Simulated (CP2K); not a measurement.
# RM1 run of C3H4FS− (SMILES C/C=C(/F)[S-])

Aim: the vertical ionisation energy of C3H4FS− at RM1, from 2 runs. 

The results are computed with CP2K 2026.2.

**1. Starting point**

C3H4FS−: 9 atoms, total charge -1, spin state singlet. As SMILES, `C/C=C(/F)[S-]`. The shape is that of a GFN2-xTB optimisation.

Bond lengths: C1–C2 1.498 Å, C2–C3 1.342 Å, C3–F4 1.402 Å, C3–S5 1.684 Å, C1–H6 1.091 Å, C1–H7 1.093 Å, C1–H8 1.093 Å, C2–H9 1.082 Å. Some angles: C1–C2–C3 122.0°, C2–C3–F4 114.6°, C2–C3–S5 128.7°, F4–C3–S5 116.6°, C1–C2–H9 118.5°, C3–C2–H9 119.5°, C2–C1–H6 110.9°, C2–C1–H7 110.8°, C2–C1–H8 110.8°, H6–C1–H7 108.7°.

**2. Energy and gradient at RM1**

File molecule.xyz:

```xyz
9

C     -0.782350    -0.836070    -0.254870
C      0.246830    -0.087470     0.534620
C      0.823650     1.032500     0.070800
F      1.764370     1.606980     0.936420
S      0.565170     1.822560    -1.394050
H     -1.122580    -1.718710     0.287810
H     -0.377620    -1.151570    -1.219740
H     -1.645750    -0.201140    -0.469180
H      0.528290    -0.467070     1.508200
```

File job.inp:

```
&GLOBAL
  PROJECT_NAME job
  RUN_TYPE ENERGY_FORCE
  PRINT_LEVEL MEDIUM
&END
&FORCE_EVAL
  METHOD QS
  &DFT
    CHARGE -1
    &QS
      METHOD RM1
      EPS_DEFAULT 1.0E-10
      &SE
        &COULOMB
          CUTOFF [angstrom] 50
          RC_RANGE [angstrom] 0
        &END
        &EXCHANGE
          CUTOFF [angstrom] 50
          RC_RANGE [angstrom] 0
        &END
      &END
    &END
    &POISSON
      PERIODIC NONE
      POISSON_SOLVER ANALYTIC
    &END
    &SCF
      SCF_GUESS ATOMIC
      EPS_SCF 1.0E-07
      MAX_SCF 40
      &OT
        MINIMIZER DIIS
        PRECONDITIONER FULL_SINGLE_INVERSE
      &END
      &OUTER_SCF
        EPS_SCF 1.0E-07
        MAX_SCF 5
      &END
    &END
    &PRINT
      &MOMENTS
        PERIODIC F
        REFERENCE COM
        MAX_MOMENT 1
      &END
      &MO_CUBES
        NLUMO 3
        NHOMO -1
        WRITE_CUBE F
      &END
      &HIRSHFELD OFF
      &END
    &END
  &END
  &SUBSYS
    &CELL
      ABC 13.4 13.5 12.9
      PERIODIC NONE
    &END
    &TOPOLOGY
      COORD_FILE_NAME molecule.xyz
      COORD_FILE_FORMAT XYZ
      &CENTER_COORDINATES
      &END
    &END
  &END
  &PRINT
    &FORCES ON
    &END
  &END
&END
```

Launch:

```
$ OMP_NUM_THREADS=1 cp2k.psmp -i job.inp > job.out 2>&1
```

What it wrote (excerpt; [...] marks lines left out):

```text
CP2K| version string:                                       CP2K version 2026.2
[...]
 GLOBAL| Method name                                                        CP2K
[...]
 GLOBAL| Run type                                                   ENERGY_FORCE
[...]
                             - Atoms:                                          9
[...]
                             - Spherical basis functions:                     24
[...]
 Number of electrons:                                                         30
[...]
     1 OT DIIS     0.80E-01    0.0     0.28867866       -35.4665779366 -3.55E+01
[...]
    20 OT DIIS     0.80E-01    0.0     0.00000009       -40.7594766073 -1.17E-12
  *** SCF run converged in    20 steps ***
  Core-core repulsion energy [eV]:                           2053.20949275412113
  Core Hamiltonian energy [eV]:                             -1836.24209753780588
  Two-electron integral energy [eV]:                        -2652.17831793970072
  Electronic energy [eV]:                                   -3162.33125650765624
  Total energy [eV]:                                        -1109.12176375353488
  Atomic reference energy [eV]:                              1106.39400490184903
  Heat of formation [kcal/mol]:                               -62.90361845702994
[...]
 SE_DIPOLE| Moment [Debye]          0.54432525       2.98291565      -2.93115068
 SE_DIPOLE| Derivative [a.u.]       0.00000000       0.00000000       0.00000000
 *** WARNING in qs_scf_post_se.F:140 :: Printing of MO cube files not ***
 *** implemented for Semi-Empirical method.                           ***
 ENERGY| Total FORCE_EVAL ( QS ) energy [hartree]            -40.759476607299668
 FORCES| Atomic forces [hartree/bohr]
 FORCES|   Atom     x               y               z               |f|
 FORCES|      1  1.63406568E-02  1.34882092E-02  1.04164042E-02   2.36103860E-02
 FORCES|      2 -1.02178817E-02 -1.04176239E-02 -3.83673972E-03   1.50881598E-02
 FORCES|      3  4.38013382E-02  3.13577493E-02  3.44098482E-02   6.39210711E-02
 FORCES|      4 -4.02154594E-02 -2.36296974E-02 -3.82529969E-02   6.03236068E-02
 FORCES|      5 -2.90979142E-04  2.06166245E-03 -3.19146318E-03   3.81058502E-03
 FORCES|      6 -3.24631749E-03 -4.98196574E-03  8.62385173E-04   6.00851630E-03
 FORCES|      7  6.81689320E-04 -3.16726918E-03 -4.17241818E-03   5.28255315E-03
 FORCES|      8 -5.01912689E-03  1.15725240E-03 -6.89155026E-04   5.19671074E-03
 FORCES|      9 -1.83391972E-03 -5.86831720E-03  4.45413541E-03   7.59208341E-03
 FORCES| Sum    -6.03683770E-16  4.99600361E-16 -2.77555756E-15
 FORCES| Total atomic force                                       2.88405173E-15
[...]
```

Wall time 0.74 s (1 thread of Arm Neoverse V1, shared host).

**3. Doublet neutral C3H4FS**

molecule.xyz is that of step 2.

File qs.inp:

```
&GLOBAL
    PROJECT qs
    RUN_TYPE ENERGY_FORCE
    PRINT_LEVEL MEDIUM
&END GLOBAL

&FORCE_EVAL
    METHOD QS
    &DFT
        CHARGE 0
        MULTIPLICITY 2
        UKS T
        ! Quickstep
        &QS
            METHOD RM1
            EPS_DEFAULT 1.0E-10
            &SE
                &COULOMB
                    CUTOFF [angstrom] 50
                    RC_RANGE [angstrom] 0
                &END COULOMB
                &EXCHANGE
                    CUTOFF [angstrom] 50
                    RC_RANGE [angstrom] 0
                &END EXCHANGE
            &END SE
        &END QS
        &POISSON
            PERIODIC NONE
            POISSON_SOLVER ANALYTIC
        &END POISSON
        ! self-consistent field
        &SCF
            SCF_GUESS ATOMIC
            EPS_SCF 1.0E-07
            MAX_SCF 150
            ADDED_MOS 2
            &DIAGONALIZATION
                ALGORITHM STANDARD
            &END DIAGONALIZATION
            &MIXING
                METHOD DIRECT_P_MIXING
                ALPHA 0.4
            &END MIXING
        &END SCF
        &PRINT
            &MOMENTS
                PERIODIC F
                REFERENCE COM
                MAX_MOMENT 1
            &END MOMENTS
            &MO ON
                ENERGIES T
                OCCUPATION_NUMBERS T
                NDIGITS 6
                &EACH
                    QS_SCF 0
                &END EACH
                ADD_LAST NUMERIC
            &END MO
            &HIRSHFELD OFF
            &END HIRSHFELD
        &END PRINT
    &END DFT
    ! structure
    &SUBSYS
        &CELL
            ABC [angstrom] 13.4 13.5 12.9
            PERIODIC NONE
        &END CELL
        &TOPOLOGY
            COORD_FILE_NAME molecule.xyz
            COORD_FILE_FORMAT XYZ
            &CENTER_COORDINATES
            &END CENTER_COORDINATES
        &END TOPOLOGY
    &END SUBSYS
    ! extra output
    &PRINT
        &FORCES ON
        &END FORCES
    &END PRINT
&END FORCE_EVAL
```

Launch:

```
$ OMP_NUM_THREADS=1 cp2k.psmp -i qs.inp > qs.out 2>&1
```

What it wrote (excerpt; [...] marks lines left out):

```text
CP2K| version string:                                       CP2K version 2026.2
[...]
 GLOBAL| Method name                                                        CP2K
[...]
 GLOBAL| Run type                                                   ENERGY_FORCE
[...]
                             - Atoms:                                          9
[...]
                             - Spherical basis functions:                     24
[...]
 Number of electrons:                                                         15
[...]
     1 P_Mix/Diag. 0.40E+00    0.0     0.36634188       -34.4232010137 -3.44E+01
[...]
    84 DIIS/Diag.  0.60E-07    0.0     0.00000010       -40.6616699486 -7.82E-14
  *** SCF run converged in    84 steps ***
  Core-core repulsion energy [eV]:                           2053.20949275412113
  Core Hamiltonian energy [eV]:                             -1793.07482856192541
  Two-electron integral energy [eV]:                        -2733.18994682290122
  Electronic energy [eV]:                                   -3159.66980197337580
  Total energy [eV]:                                        -1106.46030921925467
  Atomic reference energy [eV]:                              1106.39400490184903
  Heat of formation [kcal/mol]:                                -1.52901400413894
[...]
 ENERGY| Total FORCE_EVAL ( QS ) energy [hartree]            -40.661669948574300
 FORCES| Atomic forces [hartree/bohr]
 FORCES|   Atom     x               y               z               |f|
 FORCES|      1  1.52600840E-02  1.12658346E-02  1.13530711E-02   2.21061398E-02
 FORCES|      2 -2.89711047E-02 -3.64021632E-02 -2.18808722E-03   4.65749946E-02
 FORCES|      3  6.67526319E-02  7.51877794E-02  1.68779219E-02   1.01950872E-01
 FORCES|      4 -4.72783301E-02 -2.72689785E-02 -4.56078087E-02   7.11260142E-02
 FORCES|      5  1.54532940E-03 -9.85015839E-03  1.53773871E-02   1.83269664E-02
 FORCES|      6 -3.13533384E-03 -4.57329249E-03  5.31265774E-04   5.57023929E-03
 FORCES|      7  1.18464052E-03 -3.35605308E-03 -4.46626305E-03   5.71086431E-03
 FORCES|      8 -5.35103771E-03  1.63985357E-03 -4.56370122E-04   5.61524693E-03
 FORCES|      9 -6.87942068E-06 -6.64282199E-03  8.57888323E-03   1.08500861E-02
 FORCES| Sum    -6.45317133E-16  7.80625564E-16 -1.13797860E-15
 FORCES| Total atomic force                                       1.52341910E-15
[...]
```

It took 0.46 s on 1 thread of Arm Neoverse V1, shared host.

**4. What came out**

Level: RM1.

```
                                                         quantity           value
                                    singlet C3H4FS−: total energy    -40.75948 Eh
       singlet C3H4FS−: heat of formation at this unrelaxed shape  -62.9 kcal/mol
                        singlet C3H4FS−: largest force on an atom      3.287 eV/Å
                             doublet neutral C3H4FS: total energy    -40.66167 Eh
                            doublet neutral C3H4FS: dipole moment          2.85 D
       doublet neutral C3H4FS: HOMO energy (highest over α and β)        -9.45 eV
        doublet neutral C3H4FS: LUMO energy (lowest over α and β)        -2.25 eV
doublet neutral C3H4FS: heat of formation at this unrelaxed shape   -1.5 kcal/mol
                 doublet neutral C3H4FS: largest force on an atom      5.243 eV/Å
              vertical detachment energy (to the doublet neutral)        2.661 eV
```

In words: The vertical ionisation energy comes to 2.66 eV (61 kcal/mol). The largest force (singlet C3H4FS−) is 3.29 eV/Å: the shape isn't a stationary point for this species at this level.
